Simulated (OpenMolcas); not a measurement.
# C2H5O (ethoxy radical): a chain of runs

We compute the energy (ROHF/ANO-L-MB), then the excited states (CASSCF(3,3)/ANO-L-VDZ), then the vertical excitations (CASPT2(3,3)/ANO-L-VDZ) of C2H5O (ethoxy radical). 

Program for the calculation: OpenMolcas 26.06.

## Step 1: Starting point

C2H5O: 8 atoms, total charge 0, spin state doublet. SMILES: `CC[O]`. The coordinates come from a PBE0-D4/def2-TZVP relaxation.

Bond lengths: C1–C2 1.515 Å, C2–O3 1.356 Å, C1–H4 1.093 Å, C1–H5 1.092 Å, C1–H6 1.092 Å, C2–H7 1.108 Å, C2–H8 1.108 Å. Some angles: C1–C2–O3 115.9°, C1–C2–H7 111.7°, C1–C2–H8 111.7°, O3–C2–H7 107.2°, O3–C2–H8 107.0°, C2–C1–H4 110.8°, C2–C1–H5 110.5°, C2–C1–H6 110.5°, H7–C2–H8 102.4°, H4–C1–H5 108.4°.

## Step 2: The energy at ROHF/ANO-L-MB (run 1)

step1.input reads:

```
* C2H5O Hartree-Fock
>>> EXPORT MOLCAS_PRINT=2

&GATEWAY
  COORD
  8
  bohr
  C     -0.84810908     1.12268629    -0.49983256
  C      0.74228442    -1.05938047     0.45315632
  O      3.16812585    -0.49775386     1.05824663
  H     -2.76788185     0.49756489    -0.93579238
  H     -0.02059801     1.92468606    -2.21097957
  H     -0.95582347     2.61197945     0.92350916
  H      0.79784237    -2.63560103    -0.92407607
  H     -0.11584021    -1.96399236     2.13557949
  BASIS
  ANO-L-MB
  GROUP
  NoSym

&SEWARD

&SCF
  UHF
  SPIN
  2
  PRORBITALS
  0

&RASSCF
  FILEORB
  $Project.UnaOrb
  SPIN
  2
  NACTEL
  1 0 0
  INACTIVE
  12
  RAS2
  1
  OUTORBITALS
  Canonical
  ORBLISTING
  Nothing
```

Started as:

```bash
$ export MOLCAS_MEM=1860
$ pymolcas step1.input > step1.log
```

What it wrote:

```text
--- Start Module: gateway ---
[...]
--- Stop Module: gateway /rc=_RC_ALL_IS_WELL_ ---
[...]
      Basis functions           20
[...]
--- Start Module: scf ---
[...]
       Convergence after  16 Iterations
[...]
::    Total SCF energy                               -153.2133291115
[...]
      Total spin, S                                     0.5022383133
[...]
--- Stop Module: scf /rc=_RC_ALL_IS_WELL_ ---
--- Start Module: rasscf ---
[...]
      Number of active orbitals                  1
[...]
      Spin quantum number                      0.5
[...]
      Active orbitals                            1
[...]
      Number of CSFs                             1
[...]
      Number of root(s) required                 1
[...]
      Convergence after  5 iterations
[...]
      printout of CI-coefficients larger than  0.05 for root  1
      energy=    -153.211974
      conf/sym  1     Coeff  Weight
             1  u   1.00000 1.00000
      Natural orbitals and occupation numbers for root  1
      sym 1:   1.000000
      ************************************************************************************************************************
      *                                                    Final results                                                     *
[...]
::    RASSCF root number  1 Total energy:   -153.21197396
[...]
      Total electronic charge=   25.000000
      Total            charge=   -0.000000
[...]
      Dipole Moment (debye):
      Origin of the operator (angstrom)=    0.5443   -0.0795    0.1803
                   X= -1.5909E+00               Y= -5.0567E-01               Z= -3.6456E-01           Total=  1.7087E+00
      Quadrupole Moment (debye*angstrom):
[...]
--- Stop Module: rasscf /rc=_RC_ALL_IS_WELL_ ---
[...]
```

Wall time 3.3 s (1 thread of Arm Neoverse V1, shared host); peak memory 0.37 GiB.

## Step 3: The excited states at CASSCF(3,3)/ANO-L-VDZ (RICD fitting, 3 states averaged) (run 2)

step2.inp reads:

```
>>> EXPORT MOLCAS_PRINT=2
&gateway
coord
8
bohr
C     -0.84810908     1.12268629    -0.49983256
C      0.74228442    -1.05938047     0.45315632
O      3.16812585    -0.49775386     1.05824663
H     -2.76788185     0.49756489    -0.93579238
H     -0.02059801     1.92468606    -2.21097957
H     -0.95582347     2.61197945     0.92350916
H      0.79784237    -2.63560103    -0.92407607
H     -0.11584021    -1.96399236     2.13557949
basis=ANO-L-MB
group=NoSym
&seward
&rasscf
fileorb=$CurrDir/step1.RasOrb
alter=2
1 8 12
1 14 15
spin=2
nactel=3 0 0
inactive=11
ras2=3
ciroot=3 3 1
orblisting=Nothing
>>> COPY $Project.RunFile RUNFIL1
>>> COPY $Project.RasOrb INPORB
&gateway
coord
8
bohr
C     -0.84810908     1.12268629    -0.49983256
C      0.74228442    -1.05938047     0.45315632
O      3.16812585    -0.49775386     1.05824663
H     -2.76788185     0.49756489    -0.93579238
H     -0.02059801     1.92468606    -2.21097957
H     -0.95582347     2.61197945     0.92350916
H      0.79784237    -2.63560103    -0.92407607
H     -0.11584021    -1.96399236     2.13557949
basis=ANO-L-VDZ
group=NoSym
ricd
&seward
>>> COPY $Project.RunFile RUNFIL2
&expbas
&rasscf
fileorb=$Project.ExpOrb
spin=2
nactel=3 0 0
inactive=11
ras2=3
ciroot=3 3 1
orblisting=Nothing
orbappear=Compact
```

Started as:

```bash
$ export MOLCAS_MEM=1860
$ pymolcas step2.inp > step2.log
```

What it wrote:

```text
--- Start Module: gateway ---
[...]
--- Stop Module: gateway /rc=_RC_ALL_IS_WELL_ ---
[...]
      Basis functions           20
[...]
      Number of active orbitals                  3
[...]
      Spin quantum number                      0.5
[...]
      Active orbitals                            3
[...]
      Number of CSFs                             8
[...]
      Number of root(s) required                 3
[...]
      Convergence after 19 iterations
[...]
      printout of CI-coefficients larger than  0.05 for root  1
      energy=    -153.208833
      conf/sym  111     Coeff  Weight
             1  2u0   0.99942 0.99885
[...]
      Natural orbitals and occupation numbers for root  1
      sym 1:   1.998967   1.000000   0.001033
      Natural orbitals and occupation numbers for root  2
      sym 1:   1.000000   1.998946   0.001053
      Natural orbitals and occupation numbers for root  3
      sym 1:   1.001838   1.000000   0.998162
      ************************************************************************************************************************
      *                                                    Final results                                                     *
[...]
::    RASSCF root number  1 Total energy:   -153.20883261
::    RASSCF root number  2 Total energy:   -153.20239788
::    RASSCF root number  3 Total energy:   -152.75140657
[...]
      Basis functions           37
[...]
--- Start Module: expbas ---
[...]
--- Stop Module: expbas /rc=_RC_ALL_IS_WELL_ ---
--- Start Module: rasscf ---
[...]
      Convergence after 23 iterations
[...]
      Natural orbitals and occupation numbers for root  1
      sym 1:   1.999961   1.000000   0.000039
      Natural orbitals and occupation numbers for root  2
      sym 1:   1.000003   1.999974   0.000023
      Natural orbitals and occupation numbers for root  3
      sym 1:   1.039837   1.000000   0.960163
      ************************************************************************************************************************
      *                                                    Final results                                                     *
[...]
::    RASSCF root number  1 Total energy:   -153.41543130
::    RASSCF root number  2 Total energy:   -153.41272473
::    RASSCF root number  3 Total energy:   -153.10085831
[...]
      Total electronic charge=   25.000000
      Total            charge=   -0.000000
[...]
      Dipole Moment (debye):
      Origin of the operator (angstrom)=    0.5443   -0.0795    0.1803
                   X=  7.6810E-01               Y=  1.6218E+00               Z= -1.2844E-01           Total=  1.7991E+00
      Quadrupole Moment (debye*angstrom):
[...]
--- Stop Module: rasscf /rc=_RC_ALL_IS_WELL_ ---
[...]
```

Run time: 6.6 s. Hardware: 1 thread of Arm Neoverse V1, shared host; peak memory 0.37 GiB.

## Step 4: The vertical excitations at CASPT2(3,3)/ANO-L-VDZ (RICD fitting, ipea shift 0.25 Eh, pt2 variant MS, 3 states averaged) (run 3)

step3.inp reads:

```
&GATEWAY
  Coord
  8
  bohr
  C     -0.84810908     1.12268629    -0.49983256
  C      0.74228442    -1.05938047     0.45315632
  O      3.16812585    -0.49775386     1.05824663
  H     -2.76788185     0.49756489    -0.93579238
  H     -0.02059801     1.92468606    -2.21097957
  H     -0.95582347     2.61197945     0.92350916
  H      0.79784237    -2.63560103    -0.92407607
  H     -0.11584021    -1.96399236     2.13557949
  Basis=ANO-L-VDZ
  Group=NoSym
  RICD

&SEWARD

&RASSCF
  FileOrb=$CurrDir/step2.RasOrb
  Spin=2
  Nactel=3 0 0
  Inactive=11
  Ras2=3
  CIRoot=3 3 1
  OrbListing=Nothing
  OrbAppear=Compact

&CASPT2
  Multistate=all
  Imaginary=0.2

&RASSI
  NrOfJobIphs=1 all
  IphNames
  JOBMIX
  EJob
```

Started as:

```bash
$ export MOLCAS_MEM=1860
$ pymolcas step3.inp > step3.log
```

What it wrote:

```text
--- Start Module: gateway ---
[...]
--- Stop Module: gateway /rc=_RC_ALL_IS_WELL_ ---
[...]
      Basis functions           37
[...]
      Number of active orbitals                  3
[...]
      Spin quantum number                      0.5
[...]
      Active orbitals                            3
[...]
      Number of CSFs                             8
[...]
      Number of root(s) required                 3
[...]
      Convergence after  4 iterations
[...]
      printout of CI-coefficients larger than  0.05 for root  1
      energy=    -153.415432
      conf/sym  111     Coeff  Weight
             1  2u0   0.99962 0.99923
[...]
      Natural orbitals and occupation numbers for root  1
      sym 1:   1.999961   1.000000   0.000039
      Natural orbitals and occupation numbers for root  2
      sym 1:   1.000003   1.999974   0.000023
      Natural orbitals and occupation numbers for root  3
      sym 1:   1.039842   1.000000   0.960158
      ************************************************************************************************************************
      *                                                    Final results                                                     *
[...]
::    RASSCF root number  1 Total energy:   -153.41543166
::    RASSCF root number  2 Total energy:   -153.41272475
[...]
      Total electronic charge=   25.000000
      Total            charge=   -0.000000
[...]
      Dipole Moment (debye):
      Origin of the operator (angstrom)=    0.5443   -0.0795    0.1803
                   X=  7.6816E-01               Y=  1.6217E+00               Z= -1.2842E-01           Total=  1.7990E+00
      Quadrupole Moment (debye*angstrom):
[...]
--- Start Module: caspt2 ---
[...]
::    MS-CASPT2 Root  3     Total energy:   -153.40723381
[...]
--- Stop Module: caspt2 /rc=_RC_ALL_IS_WELL_ ---
--- Start Module: rassi ---
[...]
 ###    WARNING: EJOB used when HEFF is available, possible                  ###
 ###    extra interaction between states is ignored!                         ###
 ###############################################################################
[...]
::    RASSI State    1     Total energy:    -153.67926385458139
::    RASSI State    2     Total energy:    -153.67302945964366
::    RASSI State    3     Total energy:    -153.40723381301751
[...]
  SPIN-FREE ENERGIES:
  (Shifted by EMIN (a.u.) =       -153.6792638546)
 SF State       Relative EMIN(au)   Rel lowest level(eV)    D:o, cm**(-1)
     1             0.0000000000        0.0000000000              0.0000
     2             0.0062343949        0.1696465287           1368.2915
     3             0.2720300416        7.4023145315          59703.6931
[...]
--- Stop Module: rassi /rc=_RC_ALL_IS_WELL_ ---
[...]
```

Run time: 3.3 s. Hardware: 1 thread of Arm Neoverse V1, shared host; peak memory 0.083 GiB.

## Step 5: What came out

| quantity | value |
| --- | --- |
| run 1, ROHF/ANO-L-MB: total energy | -153.21197 Eh |
| run 1, ROHF/ANO-L-MB: dipole moment | 1.71 D |
| run 2, CASSCF(3,3)/ANO-L-VDZ | no result (a known fault or a wrong state: its values are left out) |
| run 3, CASPT2(3,3)/ANO-L-VDZ | no result (a known fault or a wrong state: its values are left out) |

In words: Mulliken charges (run 1, ROHF/ANO-L-MB) run from -0.69 on C1 to +0.24 on H8. 2 of the 3 runs ended normally but are set aside, since settings or state are in doubt.
